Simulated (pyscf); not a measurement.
F–SiH₂• (SMILES F[SiH2]) + SiH₄ (SMILES [SiH4]) -> F–SiH₃ (SMILES F[SiH3]) + SiH₃• (SMILES [SiH3]), a hydrogen abstraction (doublet surface; H–Si broken, H–Si formed). Single points on ωB97X-D3(BJ)/def2-SVP structures (PySCF, gas phase). Correlated levels are frozen-core, on RHF or UHF. ΔMP2 is the change of the MP2 total energy from the triple- to the quadruple-zeta basis. Energies in kcal/mol from the separated reactants.

Small-basis levels: PySCF, no dispersion term, spherical d functions. AM1 to PM7: differences of heats of formation from MOPAC, which are fitted to 298 K values and so differ in kind from electronic energies by zero-point and thermal terms. Open shells are spin-unrestricted. 

```
level                             barrier  reaction energy
--------------------------------  -------  ---------------
HF/3-21G                             14.9             -5.5
SVWN5/6-31G*                         -2.9             -1.2
BP86/6-31G*                           4.8             -1.6
B3LYP/STO-3G                         12.2             +8.2
M06-2X/6-31G*                         8.4             -3.1
PBE/def2-SVP                          2.3             -1.3
PM6                                  -7.2             -3.1
CCSD(T)/def2-TZVPP + ΔMP2(QZVPP)     10.5             -2.7
```

Against the last row the barrier runs from -17.7 (PM6) to +4.3 kcal/mol (HF/3-21G); B3LYP/STO-3G happens to lie closest here (1.7 kcal/mol apart). At SVWN5/6-31G* and PM6 this geometry lies under both the reactants and the products, so the entry may be no barrier of that level: it is a single point on another level's saddle. CCSD(T)/def2-TZVPP + ΔMP2(QZVPP) has limits of its own. One saddle was located; it need not be the lowest between these sides. The angle at the transferred H is 144°. The CCSD(T) − MP2 part came from the unnamed code, without density fitting, on the same reference.
